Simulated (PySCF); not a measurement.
Method used: core-valence-separated Tamm–Dancoff BHandHLYP/aug-pcX-1 (pcseg-1 on H) in PySCF, non-relativistic, gas phase, PBE0-D3(BJ)/def2-SVP geometry. No empirical shift is added; at this level the pattern usually sits a few eV under experiment.

Main lines of an unknown, eV (oscillator strength): C K: 285.2 (0.018), 285.9 (0.024), 285.9 (0.022), 286.0 (0.012), 286.0 (0.027); N K: 400.6 (0.002), 401.0 (0.006), 401.1 (0.003), 401.2 (0.002), 401.5 (0.005). Listed: the first five lines at most of each edge with a tenth or more of its strongest line's intensity; roots within 0.03 eV on the same or equivalent atoms are summed. Only the lowest roots were sought, and the top ones are left out.

Question: Which candidate gives them?
A. `CCCN(C)C`
B. `CC(C)N(C)C`
C. `CCCCNC`

Answer: B. 

- `CC(C)N(C)C`: C K: 285.2 (0.018), 285.9 (0.024), 285.9 (0.022), 286.0 (0.012), 286.0 (0.027); N K: 400.6 (0.002), 401.0 (0.006), 401.1 (0.003), 401.2 (0.002), 401.5 (0.005). First C line listed at 285.2 eV, hole on the methyl carbon; first N line listed at 400.6 eV, hole on the tertiary amine nitrogen.
- `CCCCNC`: C K: 285.3 (0.008), 285.5 (0.019), 285.5 (0.015), 285.9 (0.012), 285.9 (0.026); N K: 399.5 (0.019), 400.8 (0.004), 401.1 (0.003), 401.2 (0.003), 401.5 (0.006). First C line listed at 285.3 eV, hole on the methyl carbon; first N line listed at 399.5 eV, hole on the secondary amine nitrogen.
- `CCCN(C)C`: C K: 285.3 (0.008), 285.6 (0.014), 286.0 (0.013), 286.0 (0.027), 286.0 (0.012); N K: 400.7 (0.005), 401.1 (0.007), 401.3 (0.005), 401.5 (0.003), 401.8 (0.009). First C line listed at 285.3 eV, hole on the methyl carbon; first N line listed at 400.7 eV, hole on the tertiary amine nitrogen.

One conformer each; other structures than these candidates weren't tested.

Conformer computed: `[CH3:1][CH:2]([CH3:3])[N:4]([CH3:5])[CH3:6]`: C1–C2–N4–C5 -73°.

Time and hardware: 3 timed runs behind this (inputs of 19 atoms) needed 14 to 58 s of wall time each, on one thread of AMD EPYC or AMD EPYC 9R45 (where recorded). Some hosts were shared with other jobs, which can slow a run.
